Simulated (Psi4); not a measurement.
# HF/aug-pcseg-2 (sweep point 3) run of BF (SMILES [B]F)

Aim: the vertical ionisation energy of BF at HF/aug-pcseg-2 (sweep point 3), from 2 runs. 

Program for the calculation: Psi4 1.11.

## 1. Starting point

BF has 2 atoms, charge 0, and is taken as a singlet. SMILES: `[B]F`. Geometry: relaxed at PBE0-D4/def2-TZVP.

Bond lengths: B1–F2 1.263 Å.

## 2. A single-point energy at HF/aug-pcseg-2 (sweep point 3)

input.dat

```
memory 1600 MB

molecule mol {
  0 1
  B      0.000000     0.000000    -0.009350
  F      0.000000     0.000000     1.253740
  symmetry c1
}

set {
  reference rhf
  puream true
  scf_type pk
}

E, wfn = energy("scf/aug-pcseg-2", return_wfn=True)
```

Command:

```bash
$ psi4 -n 1 input.dat output.dat
```

output.dat:

```text
Psi4 1.11 release

   => Loading Basis Set <=

    Name: AUG-PCSEG-2
    Role: ORBITAL
    Keyword: BASIS

         ---------------------------------------------------------
                                   SCF
                              RHF Reference
                        1 Threads,   1525 MiB Core
         ---------------------------------------------------------

  ==> Geometry <==

    Molecular point group: c1
    Full point group: C_inf_v

    Geometry (in Angstrom), charge = 0, multiplicity = 1:

       Center              X                  Y                   Z               Mass
    ------------   -----------------  -----------------  -----------------  -----------------
         B            0.000000000000     0.000000000000    -0.799684288877    11.009305360000
         F            0.000000000000     0.000000000000     0.463405711123    18.998403162730

  Running in c1 symmetry.

  Rotational constants: A = ************  B =      1.51595  C =      1.51595 [cm^-1]
  Rotational constants: A = ************  B =  45446.91637  C =  45446.91637 [MHz]
  Nuclear repulsion =   18.852951476260600

  Charge       = 0
  Multiplicity = 1
  Electrons    = 14
  Nalpha       = 7
  Nbeta        = 7

  ==> Algorithm <==

  SCF Algorithm Type is PK.
  DIIS enabled.
  MOM disabled.
  Fractional occupation disabled.
  Guess Type is SAD.
  Energy threshold   = 1.00e-06
  Density threshold  = 1.00e-06
  Integral threshold = 1.00e-12

  ==> Primary Basis <==

  Basis Set: AUG-PCSEG-2
    Blend: AUG-PCSEG-2
    Number of shells: 28
    Number of basis functions: 92
    Number of Cartesian functions: 110
    Spherical Harmonics?: true
    Max angular momentum: 3

  ==> Integral Setup <==

  Using in-core PK algorithm.
   Calculation information:
      Number of atoms:                   2
      Number of AO shells:              28
      Number of primitives:             48
      Number of atomic orbitals:       110
      Number of basis functions:        92

      Integral cutoff                 1.00e-12
      Number of threads:                 1

  Performing in-core PK
  Using 18305562 doubles for integral storage.
  We computed 82621 shell quartets total.
  Whereas there are 82621 unique shell quartets.

  ==> DiskJK: Disk-Based J/K Matrices <==

    J tasked:                  Yes
    K tasked:                  Yes
    wK tasked:                  No
    Memory [MiB]:             1144
    Schwarz Cutoff:          1E-12

  Minimum eigenvalue in the overlap matrix is 7.9907782898E-04.
  Reciprocal condition number of the overlap matrix is 1.4734405590E-04.
    Using symmetric orthogonalization.

  ==> Pre-Iterations <==

  SCF Guess: Superposition of Atomic Densities via on-the-fly atomic UHF (no occupation information).

   -------------------------
    Irrep   Nso     Nmo
   -------------------------
     A         92      92
   -------------------------
    Total      92      92
   -------------------------

  ==> Iterations <==

                        Total Energy        Delta E     RMS |[F,P]|

   @RHF iter SAD:  -123.38818062507393   -1.23388e+02   0.00000e+00
   @RHF iter   1:  -124.13685089695444   -7.48670e-01   2.72761e-03 ADIIS/DIIS
   @RHF iter   2:  -124.14871464666099   -1.18637e-02   1.77555e-03 ADIIS/DIIS
   @RHF iter   3:  -124.15591133074773   -7.19668e-03   1.26062e-04 ADIIS/DIIS
   @RHF iter   4:  -124.15599556862891   -8.42379e-05   1.98583e-05 DIIS
   @RHF iter   5:  -124.15599909065364   -3.52202e-06   5.52436e-06 DIIS
   @RHF iter   6:  -124.15599937469374   -2.84040e-07   1.23452e-06 DIIS
   @RHF iter   7:  -124.15599938586979   -1.11761e-08   1.92556e-07 DIIS
  Energy and wave function converged.

  ==> Post-Iterations <==

    Orbital Energies [Eh]
    ---------------------

    Doubly Occupied:

       1A    -26.368076     2A     -7.708222     3A     -1.698945
       4A     -0.854902     5A     -0.746004     6A     -0.746004
       7A     -0.404746

    Virtual:

       8A      0.032624     9A      0.032624    10A      0.036278
      11A      0.051091    12A      0.094561    13A      0.094561
      14A      0.132417    15A      0.148162    16A      0.158059
      17A      0.158059    18A      0.160132    19A      0.160132
      20A      0.199582    21A      0.199582    22A      0.216697
      23A      0.272340    24A      0.286056    25A      0.286056
      26A      0.288247    27A      0.288247    28A      0.288662
      29A      0.288662    30A      0.360466    31A      0.389551
      32A      0.389551    33A      0.416690    34A      0.505636
      35A      0.577579    36A      0.577579    37A      0.642671
      38A      0.642671    39A      0.650916    40A      0.791304
      41A      0.791304    42A      0.876752    43A      0.876752
      44A      0.941286    45A      0.941286    46A      0.959476
      47A      0.959476    48A      0.998518    49A      1.033341
      50A      1.078416    51A      1.283888    52A      1.283888
      53A      1.300411    54A      1.300411    55A      1.420975
      56A      1.471237    57A      1.471237    58A      1.628554
      59A      2.276526    60A      2.276526    61A      2.552236
      62A      2.569702    63A      2.569702    64A      3.264950
      65A      3.264950    66A      3.290875    67A      3.344656
      68A      3.344656    69A      3.345017    70A      3.345017
      71A      3.678676    72A      3.678676    73A      3.714458
      74A      3.714458    75A      3.901222    76A      4.049564
      77A      4.212571    78A      4.212571    79A      4.561300
      80A      4.887784    81A      4.887784    82A      5.135126
      83A      5.135126    84A      5.607449    85A      5.860757
      86A      5.860757    87A      6.997186    88A      8.218486
      89A      8.218486    90A      8.555196    91A      8.555196
      92A      8.990044

    Final Occupation by Irrep:
              A
    DOCC [     7 ]
    NA   [     7 ]
    NB   [     7 ]

  @RHF Final Energy:  -124.15599938586979

   => Energetics <=

    Nuclear Repulsion Energy =             18.8529514762605999
    One-Electron Energy =                -208.9641311854039145
    Two-Electron Energy =                  65.9551803232735097
    Total Energy =                       -124.1559993858697908

Computation Completed

Properties will be evaluated at   0.000000,   0.000000,   0.000000 [a0]

Properties computed using the SCF density matrix

 Multipole Moments:

 ------------------------------------------------------------------------------------
     Multipole            Electronic (a.u.)      Nuclear  (a.u.)        Total (a.u.)
 ------------------------------------------------------------------------------------

 L = 1.  Multiply by 2.5417464519 to convert [e a0] to [Debye]
 Dipole X            :          0.0000000            0.0000000            0.0000000
 Dipole Y            :          0.0000000            0.0000000            0.0000000
 Dipole Z            :          0.0183081            0.3254674            0.3437756
 Magnitude           :                                                    0.3437756

 ------------------------------------------------------------------------------------

	total time  =          1 seconds =       0.02 minutes

    Psi4 run time: 0:00:01.98
```

It took 3.6 s on 1 thread of Intel Xeon at 2.70GHz, shared host; peak memory 0.34 GiB.

## 3. The doublet cation at the same level

calc.inp

```
memory 1.6 GB

molecule {
  1 2
  B      0.000000     0.000000    -0.009350
  F      0.000000     0.000000     1.253740
  symmetry c1
}

set reference uhf
set puream true
set scf_type pk
set maxiter 100

energy('hf/aug-pcseg-2')
```

Command:

```bash
$ psi4 -n 1 calc.inp calc.out
```

calc.out:

```text
Psi4 1.11 release

   => Loading Basis Set <=

    Name: AUG-PCSEG-2
    Role: ORBITAL
    Keyword: BASIS

         ---------------------------------------------------------
                                   SCF
                              UHF Reference
                        1 Threads,   1525 MiB Core
         ---------------------------------------------------------

  ==> Geometry <==

    Molecular point group: c1
    Full point group: C_inf_v

    Geometry (in Angstrom), charge = 1, multiplicity = 2:

       Center              X                  Y                   Z               Mass
    ------------   -----------------  -----------------  -----------------  -----------------
         B            0.000000000000     0.000000000000    -0.799684288877    11.009305360000
         F            0.000000000000     0.000000000000     0.463405711123    18.998403162730

  Running in c1 symmetry.

  Rotational constants: A = ************  B =      1.51595  C =      1.51595 [cm^-1]
  Rotational constants: A = ************  B =  45446.91637  C =  45446.91637 [MHz]
  Nuclear repulsion =   18.852951476260600

  Charge       = 1
  Multiplicity = 2
  Electrons    = 13
  Nalpha       = 7
  Nbeta        = 6

  ==> Algorithm <==

  SCF Algorithm Type is PK.
  DIIS enabled.
  MOM disabled.
  Fractional occupation disabled.
  Guess Type is SAD.
  Energy threshold   = 1.00e-06
  Density threshold  = 1.00e-06
  Integral threshold = 1.00e-12

  ==> Primary Basis <==

  Basis Set: AUG-PCSEG-2
    Blend: AUG-PCSEG-2
    Number of shells: 28
    Number of basis functions: 92
    Number of Cartesian functions: 110
    Spherical Harmonics?: true
    Max angular momentum: 3

  ==> Integral Setup <==

  Using in-core PK algorithm.
   Calculation information:
      Number of atoms:                   2
      Number of AO shells:              28
      Number of primitives:             48
      Number of atomic orbitals:       110
      Number of basis functions:        92

      Integral cutoff                 1.00e-12
      Number of threads:                 1

  Performing in-core PK
  Using 18305562 doubles for integral storage.
  We computed 82621 shell quartets total.
  Whereas there are 82621 unique shell quartets.

  ==> DiskJK: Disk-Based J/K Matrices <==

    J tasked:                  Yes
    K tasked:                  Yes
    wK tasked:                  No
    Memory [MiB]:             1144
    Schwarz Cutoff:          1E-12

  Minimum eigenvalue in the overlap matrix is 7.9907782898E-04.
  Reciprocal condition number of the overlap matrix is 1.4734405590E-04.
    Using symmetric orthogonalization.

  ==> Pre-Iterations <==

  SCF Guess: Superposition of Atomic Densities via on-the-fly atomic UHF (no occupation information).

   -------------------------
    Irrep   Nso     Nmo
   -------------------------
     A         92      92
   -------------------------
    Total      92      92
   -------------------------

  ==> Iterations <==

                        Total Energy        Delta E     RMS |[F,P]|

   @UHF iter SAD:  -123.38818062507393   -1.23388e+02   0.00000e+00
   @UHF iter   1:  -123.72086231394744   -3.32682e-01   3.68291e-03 ADIIS/DIIS
   @UHF iter   2:  -123.77422730215434   -5.33650e-02   2.41002e-03 ADIIS/DIIS
   @UHF iter   3:  -123.78936667135042   -1.51394e-02   4.29847e-04 ADIIS/DIIS
   @UHF iter   4:  -123.79060001227234   -1.23334e-03   1.11109e-04 ADIIS/DIIS
   @UHF iter   5:  -123.79072201537738   -1.22003e-04   3.35363e-05 DIIS
   @UHF iter   6:  -123.79073390813943   -1.18928e-05   1.37803e-05 DIIS
   @UHF iter   7:  -123.79073638386988   -2.47573e-06   5.90075e-06 DIIS
   @UHF iter   8:  -123.79073700909851   -6.25229e-07   1.40983e-06 DIIS
   @UHF iter   9:  -123.79073704603674   -3.69382e-08   2.91187e-07 DIIS
  Energy and wave function converged.

  ==> Post-Iterations <==

   @Spin Contamination Metric:   3.223357908E-03
   @S^2 Expected:                7.500000000E-01
   @S^2 Observed:                7.532233579E-01
   @S   Expected:                5.000000000E-01
   @S   Observed:                5.000000000E-01

    Orbital Energies [Eh]
    ---------------------

    Alpha Occupied:

       1A    -26.693911     2A     -8.186113     3A     -2.010453
       4A     -1.166131     5A     -1.045976     6A     -1.045976
       7A     -0.889661

    Alpha Virtual:

       8A     -0.248779     9A     -0.248779    10A     -0.119432
      11A     -0.096634    12A     -0.080649    13A     -0.080649
      14A     -0.036030    15A     -0.024230    16A     -0.024230
      17A     -0.007483    18A     -0.005075    19A     -0.005075
      20A      0.016900    21A      0.016900    22A      0.041246
      23A      0.064085    24A      0.078611    25A      0.078611
      26A      0.104459    27A      0.104459    28A      0.106944
      29A      0.106944    30A      0.135327    31A      0.197899
      32A      0.197899    33A      0.225479    34A      0.250416
      35A      0.328379    36A      0.328379    37A      0.410809
      38A      0.410809    39A      0.413023    40A      0.532732
      41A      0.532732    42A      0.625518    43A      0.625518
      44A      0.644220    45A      0.644220    46A      0.648553
      47A      0.729142    48A      0.730509    49A      0.730509
      50A      0.858868    51A      0.959052    52A      0.959052
      53A      0.974350    54A      0.974350    55A      1.103425
      56A      1.161641    57A      1.161641    58A      1.294620
      59A      1.987085    60A      1.987085    61A      2.239230
      62A      2.239230    63A      2.258215    64A      2.889762
      65A      2.928534    66A      2.928534    67A      2.951120
      68A      2.951120    69A      2.962186    70A      2.962186
      71A      3.241842    72A      3.241842    73A      3.316132
      74A      3.316132    75A      3.509531    76A      3.763581
      77A      3.819996    78A      3.819996    79A      4.212544
      80A      4.599198    81A      4.599198    82A      4.826242
      83A      4.826242    84A      5.291226    85A      5.529562
      86A      5.529562    87A      6.661797    88A      7.915396
      89A      7.915396    90A      8.244383    91A      8.244383
      92A      8.669436

    Beta Occupied:

       1A    -26.694438     2A     -8.147554     3A     -2.008069
       4A     -1.149380     5A     -1.054333     6A     -1.054333

    Beta Virtual:

       7A     -0.334865     8A     -0.181068     9A     -0.181068
      10A     -0.101258    11A     -0.090089    12A     -0.074377
      13A     -0.074377    14A     -0.026344    15A     -0.022044
      16A     -0.022044    17A     -0.006308    18A     -0.004305
      19A     -0.004305    20A      0.024327    21A      0.024327
      22A      0.064003    23A      0.075283    24A      0.084905
      25A      0.084905    26A      0.105245    27A      0.105245
      28A      0.107504    29A      0.107504    30A      0.160719
      31A      0.200192    32A      0.200192    33A      0.229170
      34A      0.269103    35A      0.335728    36A      0.335728
      37A      0.419568    38A      0.420481    39A      0.420481
      40A      0.536849    41A      0.536849    42A      0.635049
      43A      0.635049    44A      0.659477    45A      0.659477
      46A      0.715878    47A      0.731360    48A      0.731360
      49A      0.747866    50A      0.860186    51A      0.982530
      52A      0.982530    53A      1.004088    54A      1.004088
      55A      1.130033    56A      1.178477    57A      1.178477
      58A      1.316245    59A      1.986282    60A      1.986282
      61A      2.252237    62A      2.252237    63A      2.270729
      64A      2.925381    65A      2.953429    66A      2.953429
      67A      2.954819    68A      2.954819    69A      2.974608
      70A      2.974608    71A      3.279977    72A      3.279977
      73A      3.346910    74A      3.346910    75A      3.532415
      76A      3.768700    77A      3.844997    78A      3.844997
      79A      4.232466    80A      4.597488    81A      4.597488
      82A      4.829189    83A      4.829189    84A      5.299410
      85A      5.535811    86A      5.535811    87A      6.668202
      88A      7.910325    89A      7.910325    90A      8.245933
      91A      8.245933    92A      8.675049

    Final Occupation by Irrep:
              A
    DOCC [     6 ]
    SOCC [     1 ]
    NA   [     7 ]
    NB   [     6 ]

  @UHF Final Energy:  -123.79073704603674

   => Energetics <=

    Nuclear Repulsion Energy =             18.8529514762605999
    One-Electron Energy =                -204.1410402502733348
    Two-Electron Energy =                  61.4973517279760102
    Total Energy =                       -123.7907370460367389

  UHF NO Occupations:
  HONO-2 :    5  A 1.9992334
  HONO-1 :    6  A 1.9992334
  HONO-0 :    7  A 1.0000000
  LUNO+0 :    8  A 0.0007666
  LUNO+1 :    9  A 0.0007666
  LUNO+2 :   10  A 0.0000741
  LUNO+3 :   11  A 0.0000038

Computation Completed

Properties will be evaluated at   0.000000,   0.000000,   0.000000 [a0]

Properties computed using the SCF density matrix

 Multipole Moments:

 ------------------------------------------------------------------------------------
     Multipole            Electronic (a.u.)      Nuclear  (a.u.)        Total (a.u.)
 ------------------------------------------------------------------------------------

 L = 1.  Multiply by 2.5417464519 to convert [e a0] to [Debye]
 Dipole X            :          0.0000000            0.0000000            0.0000000
 Dipole Y            :         -0.0000000            0.0000000           -0.0000000
 Dipole Z            :         -1.9394982            0.3254674           -1.6140308
 Magnitude           :                                                    1.6140308

 ------------------------------------------------------------------------------------

	total time  =          3 seconds =       0.05 minutes

    Psi4 run time: 0:00:02.77
```

Wall time 4.2 s (1 thread of Intel Xeon at 2.70GHz, shared host); peak memory 0.34 GiB.

## 4. Results

At HF/aug-pcseg-2 (sweep point 3):

| quantity | value |
| --- | --- |
| singlet BF: total energy | -124.15600 Eh |
| singlet BF: dipole moment | 0.87 D |
| singlet BF: HOMO energy | -11.01 eV |
| singlet BF: LUMO energy | 0.89 eV |
| singlet BF: HOMO–LUMO gap | 11.90 eV |
| doublet cation: total energy | -123.79074 Eh |
| doublet cation: HOMO energy (highest over α and β) | -24.21 eV |
| doublet cation: LUMO energy (lowest over α and β) | -9.11 eV |
| doublet cation: ⟨S²⟩ | 0.753 |
| vertical ionisation energy (to the doublet cation) | 9.939 eV |

What this shows: The vertical ionisation energy comes to 9.94 eV (229 kcal/mol). The negative HOMO energy of the first species, 11.01 eV, lies 1.07 eV above that difference.
